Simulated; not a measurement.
One elementary step

Start structure (Si3H9, doublet), relaxed at PBE0-D4/def2-TZVP:

H1  (0.691, 1.077, -1.435)
Si2  (1.078, 1.380, -0.030)
Si3  (0.806, -0.464, 1.389)
Si4  (-1.616, -0.950, -1.208)
H5  (0.248, 2.517, 0.451)
H6  (2.506, 1.800, -0.025)
H7  (1.589, -0.216, 2.634)
H8  (-0.617, -0.657, 1.778)
H9  (1.317, -1.709, 0.757)
H10  (-2.256, 0.352, -0.885)
H11  (-2.465, -2.089, -0.772)
H12  (-1.281, -1.041, -2.653)
(Å)

The step: Si₂H₆ ([SiH3][SiH3]) + SiH₃ → Si₂H₅ ([SiH2][SiH3]) + SiH₄; bonds formed: H1–Si4; bonds broken: H1–Si2. Computed with an electronic-structure code (basis: def2-TZVPP and def2-QZVPP); correlated methods freeze the cores; orbitals are unrestricted. Extrapolation: Hartree–Fock as exp(−7.88 √X), correlation as X^−2.97. Energies below are by CCSD(T) at an estimated basis limit (MP2 extrapolated from triple and quadruple zeta, plus CCSD(T) − MP2 in triple zeta).

Q: What are the electronic barrier and the energy of the step, from the start structure to the end structure? (To be estimated.)

A: The calculation gives: Barrier 37.1 kJ/mol; step energy -10.6 kJ/mol (downhill); reverse barrier, their difference, 47.7 kJ/mol. Barrier and step energy count from the start structure, the reverse barrier from the end structure.

The saddle point: One imaginary mode of 822i cm⁻¹.
```csv
pair,start (Å),saddle (Å),end (Å)
H1–Si4,3.08,1.84,1.49
H1–Si2,1.49,1.70,3.25
```

Zero-point energy (harmonic, PBE0-D4): ZPE is 186.3 kJ/mol at the start and 175.0 kJ/mol at the saddle, so the barrier goes from 37.1 to 25.9 kJ/mol.

No T1 diagnostic of these runs exceeds 0.016. ⟨S²⟩ of the unrestricted Hartree–Fock references: 0.75 to 0.78 (a pure state has 0.75). The end structure is not quite a true minimum (one mode of 39i cm⁻¹).

Radical steps of this kind take place in plasma deposition and etching.

Labels in which every atom is bracketed show which atoms are joined, not bond orders.

For scale, one of the runs: CCSD(T)/def2-TZVPP, 252 basis functions, launched by `dft run in.yaml --threads 8 --pin off --events-out ev --progress --plain --max-ram 19148MiB`. Hardware: 8 CPU threads of an Arm Neoverse V1, shared host. Wall time 2.7 min; peak host memory 13 GiB.
